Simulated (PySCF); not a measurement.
**[C2H3O2]+ (SMILES COC#[O+]) at MP2/def2-SVPD**

What is the vertical singlet–triplet gap of [C2H3O2]+ at MP2/def2-SVPD? The job is set up through a Python script.

Program for the calculation: PySCF 2.14.0.

## Step 1: The system as given

[C2H3O2]+ has 7 atoms, charge +1, and is taken as a singlet. As SMILES, `COC#[O+]`. Geometry: relaxed at GFN2-xTB.

Bond lengths: C1–O2 1.448 Å, O2–C3 1.179 Å, C3–O4 1.123 Å, C1–H5 1.093 Å, C1–H6 1.093 Å, C1–H7 1.091 Å. Angles: C1–O2–C3 142.3°, O2–C3–O4 173.0°, O2–C1–H5 107.1°, O2–C1–H6 107.2°, O2–C1–H7 110.7°, H5–C1–H6 109.7°, H5–C1–H7 111.0°, H6–C1–H7 111.0°.

## Step 2: The energy at MP2/def2-SVPD

Contents of job.py:

```python
from pyscf import gto, scf, mp

molecule = gto.M(
    atom='''
C     -0.881595     1.324320    -0.705983
O     -0.235441    -0.879308     0.781458
C      1.446321    -2.269391     1.234029
O      2.883042    -3.715636     1.824058
H     -2.495213     0.807971    -1.886948
H     -1.435247     2.812309     0.614841
H      0.718134     1.919735    -1.861456
''',
    max_memory=1860,
    verbose=3,
    basis='def2-svpd',
    spin=0,
    unit='bohr',
    charge=1,
)

mf = scf.RHF(molecule)
mf.conv_tol = 1e-10
mf.kernel()
if not mf.converged:
    mf = mf.newton().run(mf.mo_coeff, mf.mo_occ)

pt = mp.MP2(mf, frozen=4).run()
e_final = pt.e_tot
print(f'total energy: {e_final:.8f} hartree')
```

Run with:

```
OMP_NUM_THREADS=1 python job.py
```

Output:

```text
converged SCF energy = -226.733381345832
E(RMP2) = -227.365385242549  E_corr = -0.632003896716037
E(SCS-RMP2) = -227.349270538082  E_corr = -0.615889192249621
total energy: -227.36538524 hartree
```

Run time: 3.6 s. Hardware: 1 thread of Arm Neoverse V1, shared host; peak memory 0.31 GiB.

## Step 3: The triplet

Contents of calc.py:

```python
from pyscf import gto, mp

mol = gto.M(
    atom='''
C     -0.881595     1.324320    -0.705983
O     -0.235441    -0.879308     0.781458
C      1.446321    -2.269391     1.234029
O      2.883042    -3.715636     1.824058
H     -2.495213     0.807971    -1.886948
H     -1.435247     2.812309     0.614841
H      0.718134     1.919735    -1.861456
''',
    max_memory=1860,
    unit='bohr',
    verbose=3,
    basis='def2-svpd',
    spin=2,
    charge=1,
)

hf = mol.UHF()
hf.conv_tol = 1e-10
hf.kernel()
if not hf.converged:
    hf = hf.newton().run(hf.mo_coeff, hf.mo_occ)

pt = mp.MP2(hf, frozen=4).run()
e_final = pt.e_tot
print(f'total energy: {e_final:.8f} hartree')
```

Run with:

```
OMP_NUM_THREADS=1 python calc.py
```

Output:

```text
WARN: HOMO 0.0408818047094472 >= LUMO -0.397715636775509

WARN: HOMO -0.406535912996628 >= LUMO -0.64407480512723

WARN: HOMO -0.365420377907807 >= LUMO -0.523901542441434

WARN: HOMO -0.368240383601472 >= LUMO -0.473561605311153

WARN: HOMO -0.392190515446237 >= LUMO -0.452613245173501

WARN: HOMO -0.390831390229122 >= LUMO -0.453598659866859

WARN: HOMO -0.394683496913502 >= LUMO -0.453578313299956

WARN: HOMO -0.417981933838366 >= LUMO -0.4177378857447

WARN: HOMO -0.415251314669915 >= LUMO -0.420744307442828

WARN: HOMO -0.415094938551193 >= LUMO -0.422972678997805

WARN: HOMO -0.410880358309231 >= LUMO -0.428157546923564

WARN: HOMO -0.411969717897525 >= LUMO -0.427223477855973

WARN: HOMO -0.383006164771151 >= LUMO -0.446245484391658

WARN: HOMO -0.369634337706265 >= LUMO -0.458348431486845

WARN: HOMO -0.370439033370227 >= LUMO -0.457553705635148

WARN: HOMO -0.367655848859429 >= LUMO -0.453733501713161

WARN: HOMO -0.35996845937307 >= LUMO -0.44959318306037

WARN: HOMO -0.362179623719859 >= LUMO -0.442502409147928

WARN: HOMO -0.359653848860449 >= LUMO -0.437755926435153

WARN: HOMO -0.360543873709293 >= LUMO -0.434960722644977

WARN: HOMO -0.364268159046119 >= LUMO -0.433518718126286

WARN: HOMO -0.371283662475139 >= LUMO -0.43188461263886

WARN: HOMO -0.372766418315033 >= LUMO -0.429410632637653

WARN: HOMO -0.371371390170572 >= LUMO -0.428823637002791

WARN: HOMO -0.368320256873145 >= LUMO -0.429477281088043

WARN: HOMO -0.369052455348998 >= LUMO -0.430281461567032

WARN: HOMO -0.369726887078986 >= LUMO -0.431367208863187

WARN: HOMO -0.369558110888173 >= LUMO -0.430914414352919

WARN: HOMO -0.369582961257222 >= LUMO -0.430777238868832

WARN: HOMO -0.372477776293258 >= LUMO -0.426873002485338

WARN: HOMO -0.371358746299788 >= LUMO -0.428434032580458

WARN: HOMO -0.376264553440437 >= LUMO -0.419614829890024

WARN: HOMO -0.374569591559823 >= LUMO -0.425926230509071

WARN: HOMO -0.378862918430849 >= LUMO -0.419156641997428

WARN: HOMO -0.378620995686739 >= LUMO -0.420029976809281

WARN: HOMO -0.379232838789477 >= LUMO -0.421302382407095

WARN: HOMO -0.378798980495001 >= LUMO -0.422376881221876

WARN: HOMO -0.380163033891363 >= LUMO -0.419491944389567

WARN: HOMO -0.379367720490641 >= LUMO -0.42127871836216

WARN: HOMO -0.379020504450996 >= LUMO -0.416765767369614

WARN: HOMO -0.381186981437528 >= LUMO -0.411211599316868

WARN: HOMO -0.38338120835954 >= LUMO -0.412255070836099

WARN: HOMO -0.381993959588847 >= LUMO -0.413787565703896

WARN: HOMO -0.383826483686923 >= LUMO -0.41095751406218

WARN: HOMO -0.383769235440308 >= LUMO -0.410886066243604

WARN: HOMO -0.384679998980514 >= LUMO -0.41071058254858

WARN: HOMO -0.381203223435521 >= LUMO -0.422458671560578

WARN: HOMO -0.384630803270442 >= LUMO -0.413772014961111

WARN: HOMO -0.37645445660181 >= LUMO -0.419609358976548

SCF not converged.
SCF energy = -226.347501946468 after 50 cycles  <S^2> = 2.0411668  2S+1 = 3.0273201

WARN: HOMO -0.371597534772513 >= LUMO -0.425725311281157

converged SCF energy = -226.462251780111  <S^2> = 2.0823662  2S+1 = 3.0544173
E(UMP2) = -227.033394524004  E_corr = -0.571142743893251
E(SCS-UMP2) = -227.019855190387  E_corr = -0.557603410276412
total energy: -227.03339452 hartree
```

Wall time 32 s (1 thread of Arm Neoverse V1, shared host); peak memory 0.33 GiB.

## Step 4: Results

At MP2/def2-SVPD, 4 core orbitals frozen:

```
                                                           quantity          value
                                              singlet: total energy  -227.36539 Eh
                       singlet: HOMO energy (Hartree–Fock orbitals)      -21.17 eV
                       singlet: LUMO energy (Hartree–Fock orbitals)       -3.37 eV
                     singlet: HOMO–LUMO gap (Hartree–Fock orbitals)       17.80 eV
               singlet: correlation energy (4 core orbitals frozen)     -632.0 mEh
                                              triplet: total energy  -227.03339 Eh
triplet: HOMO energy (Hartree–Fock orbitals) (highest over α and β)      -14.16 eV
 triplet: LUMO energy (Hartree–Fock orbitals) (lowest over α and β)       -9.27 eV
               triplet: correlation energy (4 core orbitals frozen)     -571.1 mEh
                         triplet: ⟨S²⟩ of the reference determinant          2.082
                   vertical energy of the triplet above the singlet       9.034 eV
```

**Reading.** At this shape the triplet lies 9.03 eV (208 kcal/mol) above the singlet.
